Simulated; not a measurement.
in.yaml

```yaml
crystal:
  periodic: [false, false, false]
  atoms:
    - {symbol: Al, position_ang: [0.000000, 0.000000, 0.004968]}
    - {symbol: N, position_ang: [0.000000, 0.000000, -1.590032]}
    - {symbol: H, position_ang: [0.000000, 0.000000, 1.585063]}
basis:
  gaussian: {orbitals: def2-mTZVP}
magnetization: {spin_polarized: false, initial_magnetization: 1}
hamiltonian: {pseudopotentials: {relativity: none}}
correlation: {method: mp2, electrons: outside_noble_gas}
output: {forces: true}
```

```sh
$ dft run in.yaml --threads 1 --pin off --events-out ev --progress --plain --max-ram 2393MiB
```

Log:

```
384 factors; integrals over basis functions are off by at most 8.5e-4 eV
mean field evaluation 1: about -8073.7153 eV, gradient 3.3e1 eV
mean field evaluation 2: about -8073.7468 eV, gradient 3.3e1 eV
mean field evaluation 4: about -8076.7184 eV, gradient 4.4e0 eV
mean field evaluation 8: about -8076.9091 eV, gradient 1.1e0 eV
mean field evaluation 16: about -8057.7889 eV, gradient 4.0e1 eV
mean field evaluation 32: about -8076.6546 eV, gradient 5.8e0 eV
mean field evaluation 64: about -8076.9287 eV, gradient 2.0e-1 eV
mean field evaluation 96: about -8076.3488 eV, gradient 1.2e-5 eV
mean field -8076.92889143 eV, -296.8216620209 hartree, gradient 6.2e-6 eV, S^2 0.750000; 10 other end points of the search recorded, 0 dependent functions left out
mean field evaluation 128: about -8066.1920 eV, gradient 2.6e1 eV
mean field evaluation 160: about -8076.7472 eV, gradient 1.8e0 eV
mean field evaluation 192: about -8077.0424 eV, gradient 2.3e-1 eV
mean field evaluation 224: about -8075.8415 eV, gradient 5.8e0 eV
6 core orbitals not correlated: weight in the atoms' cores, before any rotation towards them, 1.000 or more for the frozen orbitals, at most 0.000 for the correlated occupied ones
reference -8076.92889143 eV, -296.8216620209 hartree; 5, 4 occupied and 33, 34 virtual orbitals, 384 factors
second order -5.35769368 eV of doubles, -0.05222270 eV of singles
the calculation of the forces begins
Total energy: -8082.33880781 eV, -297.0204727811 hartree
Atom 0 at     0.000000     0.000000     0.004968 Å, force     0.000000     0.000000     6.413218 eV/Å
Atom 1 at     0.000000     0.000000    -1.590032 Å, force    -0.000000    -0.000000    -6.363568 eV/Å
Atom 2 at     0.000000     0.000000     1.585063 Å, force     0.000000    -0.000000    -0.049650 eV/Å
Dipole moment:    -0.000000     0.000000     0.810483 e Å
```

Forces (eV/Å):
```
Al   0.000  0.000  6.413
N    0.000  0.000 -6.364
H    0.000  0.000 -0.050
```

Ran on 1 thread of Arm Neoverse V1, shared host: 1.6 s wall, 0.14 GiB peak host memory.
